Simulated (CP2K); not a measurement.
# HNO3 (peroxynitrous acid) at B3LYP/6-31G(d) (spherical functions)

What is the energy change on altering one bond length of HNO3 (peroxynitrous acid) at B3LYP/6-31G* (spherical functions)? 

Program for the calculation: CP2K 2026.2.

5 further runs of the same task are left out: 5 that didn't finish.

**1. The molecule**

HNO3: 5 atoms, total charge 0, spin state singlet. As SMILES, `O=NOO`. The shape is that of a PBE0-D4/def2-TZVP optimisation. This is one conformer, not always the lowest.

Bond lengths: O1–N2 1.180 Å, N2–O3 1.353 Å, O3–O4 1.401 Å, O4–H5 0.984 Å. Angles: O1–N2–O3 114.6°, N2–O3–O4 114.1°, O3–O4–H5 101.0°.

**2. The energy at B3LYP/6-31G(d) (spherical functions)**

molecule.xyz reads:

```xyz
5

O      0.136350    -0.835310     0.979060
N     -0.871770    -0.628300     0.400790
O     -0.775090     0.288530    -0.589000
O      0.508600     0.826880    -0.747550
H      1.001920     0.348200    -0.043280
```

gas.inp reads:

```
&FORCE_EVAL
  METHOD Quickstep
  &DFT
    BASIS_SET_FILE_NAME ./6_31gs.basis
    POTENTIAL_FILE_NAME POTENTIAL
    ! Quickstep
    &QS
      METHOD GAPW
      EPS_DEFAULT 1.0E-10
    &END
    &MGRID
      CUTOFF 280
      REL_CUTOFF 50
      NGRIDS 4
    &END
    ! isolated system
    &POISSON
      PERIODIC NONE
      POISSON_SOLVER MULTIPOLE
    &END
    ! self-consistent field
    &SCF
      SCF_GUESS ATOMIC
      EPS_SCF 1.0E-07
      MAX_SCF 150
      ADDED_MOS 3
      &DIAGONALIZATION
        ALGORITHM STANDARD
      &END
      &MIXING
        METHOD DIRECT_P_MIXING
        ALPHA 0.4
      &END
    &END
    &XC
      &XC_FUNCTIONAL
        &HYB_GGA_XC_B3LYP
        &END
      &END
      ! exact exchange
      &HF
        FRACTION 0.2
        &SCREENING
          EPS_SCHWARZ 1.0E-10
        &END
        &MEMORY
          MAX_MEMORY 1050
        &END
      &END
    &END
    &PRINT
      &MOMENTS
        PERIODIC F
        REFERENCE COM
        MAX_MOMENT 1
      &END
      &MO ON
        ENERGIES T
        OCCUPATION_NUMBERS T
        NDIGITS 6
        &EACH
          QS_SCF 0
        &END
        ADD_LAST NUMERIC
      &END
      &LOWDIN ON
      &END
      &HIRSHFELD OFF
      &END
    &END
  &END
  &SUBSYS
    ! box in angstrom
    &CELL
      ABC 8.9 8.7 8.7
      PERIODIC NONE
    &END
    &TOPOLOGY
      COORD_FILE_NAME molecule.xyz
      COORD_FILE_FORMAT XYZ
      &CENTER_COORDINATES
      &END
    &END
    &KIND O
      BASIS_SET 6-31Gs
      POTENTIAL ALL
      LEBEDEV_GRID 194
      RADIAL_GRID 100
    &END
    &KIND N
      BASIS_SET 6-31Gs
      POTENTIAL ALL
      LEBEDEV_GRID 194
      RADIAL_GRID 100
    &END
    &KIND H
      BASIS_SET 6-31Gs
      POTENTIAL ALL
      LEBEDEV_GRID 194
      RADIAL_GRID 100
    &END
  &END
&END

&GLOBAL
  PROJECT_NAME gas
  RUN_TYPE ENERGY
  PRINT_LEVEL MEDIUM
&END
```

Started as:

```bash
$ OMP_NUM_THREADS=1 cp2k.psmp -i gas.inp -o gas.out
```

Standard output:

```text
CP2K| version string:                                       CP2K version 2026.2
[...]
 GLOBAL| Method name                                                        CP2K
[...]
 GLOBAL| Run type                                                         ENERGY
[...]
 DFT| Spin restricted Kohn-Sham (RKS) calculation                            RKS
 DFT| Multiplicity                                                             1
[...]
 DFT| Charge                                                                   0
[...]
 FUNCTIONAL| HYB_GGA_XC_B3LYP:
[...]
 QS| Method:                                                                GAPW
[...]
 QS| Density cutoff [a.u.]:                                                140.0
[...]
 QS| Relative density cutoff [a.u.]:                                        25.0
[...]
                             - Atoms:                                          5
[...]
                             - Spherical basis functions:                     58
[...]
 Number of electrons:                                                         32
[...]
     1 P_Mix/Diag. 0.40E+00    1.5     0.46553504      -281.5869641076 -2.82E+02
[...]
    19 DIIS/Diag.  0.26E-06    0.7     0.00000007      -280.8235314647  2.84E-13
  *** SCF run converged in    19 steps ***
[...]
  Overlap energy of the core charge distribution:               0.00000013901425
  Self energy of the core charge distribution:               -267.94041138565962
  Core Hamiltonian energy:                                    -26.42026459950607
  Hartree energy:                                              79.68742153891465
  Exchange-correlation energy:                                -10.96673402473142
  Hartree-Fock Exchange energy:                                -6.28183321218363
[...]
                     Mulliken Population Analysis
 #  Atom  Element  Kind  Atomic population                           Net charge
       1     O        1          8.296902                             -0.296902
       2     N        2          6.662044                              0.337956
       3     O        1          8.099394                             -0.099394
       4     O        1          8.387296                             -0.387296
       5     H        3          0.554364                              0.445636
 # Total charge                             32.000000                 -0.000000
[...]
  Dipole moment [Debye]
    X=  0.7703277E+00 Y= -0.1763976E+00 Z=  0.4603321E+00  Total=      0.9145636
 ENERGY| Total FORCE_EVAL ( QS ) energy [hartree]           -280.823531464680400
[...]
```

Run time: 14 s. Hardware: 1 thread of Arm Neoverse V2, shared host; peak memory 0.43 GiB.

**3. The distorted shape**

qs.inp reads:

```
&force_eval
  method QUICKSTEP
  &dft
    basis_set_file_name ./6_31gs.basis
    potential_file_name POTENTIAL
    &qs
      method GAPW
      eps_default 1.0E-10
    &end
    ! real-space grids
    &mgrid
      cutoff 280
      rel_cutoff 50
      ngrids 4
    &end
    &poisson
      periodic NONE
      poisson_solver MULTIPOLE
    &end
    &scf
      scf_guess ATOMIC
      eps_scf 1.0E-07
      max_scf 40
      &ot
        minimizer CG
        preconditioner FULL_SINGLE_INVERSE
      &end
      &outer_scf
        eps_scf 1.0E-07
        max_scf 10
      &end
    &end
    &xc
      &xc_functional
        &hyb_gga_xc_b3lyp
        &end
      &end
      &hf
        fraction 0.2
        &screening
          eps_schwarz 1.0E-10
        &end
        &memory
          max_memory 1050
        &end
      &end
    &end
    &print
      &moments
        periodic F
        reference COM
        max_moment 1
      &end
      &mo_cubes
        nlumo 3
        nhomo -1
        write_cube F
      &end
      &lowdin ON
      &end
      &hirshfeld OFF
      &end
    &end
  &end
  &subsys
    &cell
      abc 9.5 8.9 8.8
      periodic NONE
    &end
    &coord
      O     -0.505486    -1.104481     1.058334
      N     -1.513606    -0.897471     0.480064
      O     -1.416926     0.019359    -0.509726
      O      0.508600     0.826880    -0.747550
      H      1.001920     0.348200    -0.043280
    &end
    &topology
      &center_coordinates
      &end
    &end
    &kind O
      basis_set 6-31Gs
      potential ALL
      lebedev_grid 194
      radial_grid 100
    &end
    &kind N
      basis_set 6-31Gs
      potential ALL
      lebedev_grid 194
      radial_grid 100
    &end
    &kind H
      basis_set 6-31Gs
      potential ALL
      lebedev_grid 194
      radial_grid 100
    &end
  &end
&end

&global
  project qs
  run_type ENERGY
  print_level MEDIUM
&end
```

Started as:

```bash
$ OMP_NUM_THREADS=1 cp2k.psmp -i qs.inp > qs.out 2>&1
```

Standard output:

```text
CP2K| version string:                                       CP2K version 2026.2
[...]
 GLOBAL| Method name                                                        CP2K
[...]
 GLOBAL| Run type                                                         ENERGY
[...]
 DFT| Spin restricted Kohn-Sham (RKS) calculation                            RKS
 DFT| Multiplicity                                                             1
[...]
 DFT| Charge                                                                   0
[...]
 FUNCTIONAL| HYB_GGA_XC_B3LYP:
[...]
 QS| Method:                                                                GAPW
[...]
 QS| Density cutoff [a.u.]:                                                140.0
[...]
 QS| Relative density cutoff [a.u.]:                                        25.0
[...]
                             - Atoms:                                          5
[...]
                             - Spherical basis functions:                     58
[...]
 Number of electrons:                                                         32
[...]
     1 OT CG       0.80E-01    1.5     0.65825896      -268.4453972036 -2.68E+02
[...]
    30 OT CG       0.47E-02    0.7     0.00000007      -280.7602503085 -5.68E-14
  *** SCF run converged in    30 steps ***
[...]
  Overlap energy of the core charge distribution:               0.00000013901328
  Self energy of the core charge distribution:               -267.94041138565962
  Core Hamiltonian energy:                                    -26.99047749568573
  Hartree energy:                                              80.16439676772421
  Exchange-correlation energy:                                -10.82743071255270
  Hartree-Fock Exchange energy:                                -6.22852545320201
[...]
                     Mulliken Population Analysis
 #  Atom  Element  Kind  Atomic population                           Net charge
       1     O        1          8.216688                             -0.216688
       2     N        2          6.613074                              0.386926
       3     O        1          8.164714                             -0.164714
       4     O        1          8.435522                             -0.435522
       5     H        3          0.570002                              0.429998
 # Total charge                             32.000000                  0.000000
[...]
  Dipole moment [Debye]
    X=  0.5620146E+00 Y= -0.9825213E+00 Z=  0.1287629E+01  Total=      1.7144086
[...]
 HOMO - LUMO gap [eV] :    3.151662
 ENERGY| Total FORCE_EVAL ( QS ) energy [hartree]           -280.760250308542425
[...]
```

Wall time 2.8 min (1 thread of Arm Neoverse V2, shared host); peak memory 0.45 GiB.

**4. What came out**

Level: B3LYP/6-31G* (spherical functions).

| quantity | value |
| --- | --- |
| first shape: total energy | -280.82353 Eh |
| first shape: dipole moment | 0.91 D |
| first shape: HOMO energy | -8.42 eV |
| first shape: LUMO energy | -2.56 eV |
| first shape: HOMO–LUMO gap | 5.86 eV |
| distorted shape: total energy | -280.76025 Eh |
| distorted shape: dipole moment | 1.71 D |
| distorted shape: HOMO energy | -8.75 eV |
| distorted shape: LUMO energy | -5.59 eV |
| distorted shape: HOMO–LUMO gap | 3.15 eV |
| energy change with the O3–O4 bond stretched from 1.401 to 2.101 Å | 1.722 eV |

In words: One bond (distorted shape) is far stretched, which a spin-restricted single reference describes badly; a broken-symmetry solution may lie lower. With the O3–O4 bond stretched from 1.401 to 2.101 Å the energy rises by 1.72 eV (40 kcal/mol). The first shape isn't relaxed at this level, so the change isn't measured from a minimum. A restricted reference can't describe the breaking bond well at this length.
